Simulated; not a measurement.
Wavefunction ladder for C₃H₇F (`CCCF`)

Cartesian coordinates in Å:
```
C 0.084 0.317 1.245
C -0.282 0.511 -0.216
C 0.162 -0.630 -1.094
F -0.467 -1.807 -0.714
H -0.366 -0.595 1.641
H -0.263 1.155 1.853
H 1.167 0.238 1.372
H -1.365 0.634 -0.325
H 0.177 1.425 -0.608
H 1.242 -0.798 -1.012
H -0.090 -0.450 -2.144
```

Charge 0, multiplicity 1. The structure was optimised at the PBE0-D4/def2-TZVP level. It is one conformer, not always the lowest. Frozen core, restricted reference, the Gaussian-basis code of the program. CBS rows extrapolate triple and quadruple zeta; past MP2 they add the triple-zeta difference.

| basis | HF (Eh) | MP2 corr. | CCSD corr. | (T) | CCSD(T) total |
| --- | --- | --- | --- | --- | --- |
| def2-SVP | ? | ? | -0.66356 | -0.01580 | ? |
| def2-TZVPP | -217.20672 | ? | ? | -0.02782 | ? |
| def2-QZVPP | -217.21680 | -0.83574 | – | – | – |
| CBS(def2) | -217.21819 | -0.87848 | -0.91630 | as TZ | -218.16231 |

Problem. Fill in the withheld values. (Estimate.)

Solution. The calculation gave: def2-SVP HF (Eh): -216.95166; def2-SVP MP2 corr.: -0.61637; def2-SVP CCSD(T) total: -217.63102; def2-TZVPP MP2 corr.: -0.77804; def2-TZVPP CCSD corr.: -0.81586; def2-TZVPP CCSD(T) total: -218.05040.

Wall-clock times of runs on this molecule (11 atoms): PBE0-D4/def2-SVP single point, 0.65 s; CCSD(T)/def2-SVP single point, 1.9 s; MP2/def2-QZVPP single point, 13 s; PBE0-D4/def2-TZVP vibrational analysis, 71 s. They ran on 4 threads of Intel Xeon Platinum 8175M. The hosts were shared, so the times are rough. The program was a development build.
